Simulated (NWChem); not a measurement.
trifluoromethane (CHF3); SMILES FC(F)F

All runs: NWChem. Geometry: optimised at PBE0/def2-SVP. Level: PBE0/def2-SVP with SMD (1 M gas to 1 M solution), gas-phase geometry.

```json
[
 {"solvent": "water", "dielectric constant": "78.4", "solvation free energy (kcal/mol)": "0.3", "cavity-dispersion-structure term (kcal/mol)": "3.6", "dipole in solution (D)": "1.82"},
 {"solvent": "1-octanol", "dielectric constant": "9.86", "solvation free energy (kcal/mol)": "-1.6", "cavity-dispersion-structure term (kcal/mol)": "1.4", "dipole in solution (D)": "1.79"},
 {"solvent": "dichloromethane", "dielectric constant": "8.93", "solvation free energy (kcal/mol)": "-1.9", "cavity-dispersion-structure term (kcal/mol)": "1.0", "dipole in solution (D)": "1.79"},
 {"solvent": "1,4-dioxane", "dielectric constant": "2.21", "solvation free energy (kcal/mol)": "-0.1", "cavity-dispersion-structure term (kcal/mol)": "1.6", "dipole in solution (D)": "1.67"}
]
```
